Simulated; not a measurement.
Group exchange: C3H4O2S + CH2O2 → C2H2O3S + C2H4O

Species: C3H4O2S `C#CS(C)(=O)=O`, singlet; CH2O2 (formic acid) `O=CO`, singlet; C2H2O3S `C#CS(=O)(=O)O`, singlet; C2H4O (acetaldehyde) `CC=O`, singlet. The partners trade CH3 for OH: S–CH3 and C–OH bonds give way to S–OH and C–CH3.

Shapes, held fixed at every level: PBE0-D4/def2-TZVP. Flexible molecules stand in one conformer, not always the lowest. Programs: an electronic-structure code. The zero-point and thermal change to 298 K, harmonic and unscaled (PBE0-D4/def2-TZVP), is -3.1 kJ/mol.

Task: Estimate ΔH(298 K) of this reaction.

Result: The highest level, CCSD(T)/CBS estimate, gives ΔH(298 K) = +36.6 kJ/mol; the levels span +35.6 to +61.3. The column of differences is taken from that level and isn't an error. No measured value is set beside it here. The CBS estimate extrapolates MP2 from def2-TZVPP and def2-QZVPP and adds CCSD(T) − MP2 in the triple-zeta set, cores frozen. Core time is wall time times threads, on shared x86 and Arm servers, and rough.

```json
{"level": "B3LYP-D4/def2-TZVPP", "kind": "global hybrid", "ΔH(298 K) (kJ/mol)": "+41.0", "less CCSD(T)/CBS estimate": "+4.4", "core time (sum over the molecules)": "37 s"}
{"level": "BHLYP-D4/def2-TZVPP", "kind": "global hybrid", "ΔH(298 K) (kJ/mol)": "+38.7", "less CCSD(T)/CBS estimate": "+2.1", "core time (sum over the molecules)": "26 s"}
{"level": "PBE0-D4/def2-TZVPP", "kind": "global hybrid", "ΔH(298 K) (kJ/mol)": "+41.1", "less CCSD(T)/CBS estimate": "+4.5", "core time (sum over the molecules)": "25 s"}
{"level": "r2SCAN0-D4/def2-TZVPP", "kind": "global hybrid", "ΔH(298 K) (kJ/mol)": "+39.8", "less CCSD(T)/CBS estimate": "+3.2", "core time (sum over the molecules)": "38 s"}
{"level": "wB97M-V/def2-TZVPP", "kind": "range-separated hybrid", "ΔH(298 K) (kJ/mol)": "+36.4", "less CCSD(T)/CBS estimate": "-0.2", "core time (sum over the molecules)": "85 s"}
{"level": "CCSD(T)/def2-SVP", "kind": "coupled cluster or CI", "ΔH(298 K) (kJ/mol)": "+61.3", "less CCSD(T)/CBS estimate": "+24.7", "core time (sum over the molecules)": "44 s"}
{"level": "CCSD/def2-TZVPP", "kind": "coupled cluster or CI", "ΔH(298 K) (kJ/mol)": "+35.6", "less CCSD(T)/CBS estimate": "-1.0", "core time (sum over the molecules)": "–"}
{"level": "CCSD(T)/CBS estimate", "kind": "coupled cluster or CI", "ΔH(298 K) (kJ/mol)": "+36.6", "less CCSD(T)/CBS estimate": "0.0", "core time (sum over the molecules)": "23 min"}
```

Timing: 32 of the runs behind this (inputs of 5 to 10 atoms) needed 0.55 s to 2.7 min of wall time each (median 3.7 s), on 2 to 4 threads of various AMD EPYC and Arm Neoverse processors. Among them: PBE0-D4/def2-TZVPP single point (4 runs), 0.75 to 2.6 s each; BHLYP-D4/def2-TZVPP single point (4 runs), 0.8 to 2.6 s each; B3LYP-D4/def2-TZVPP single point (4 runs), 1 to 4.1 s each; r2SCAN0-D4/def2-TZVPP single point (4 runs), 1.4 to 4 s each; CCSD(T)/def2-TZVPP single point (4 runs), 8.5 s to 2.7 min each; PBE0-D4/def2-TZVP vibrational analysis (4 runs), 21 s to 2 min each. Each time covers all that its run computed. The hosts were shared, and the program was a development build.
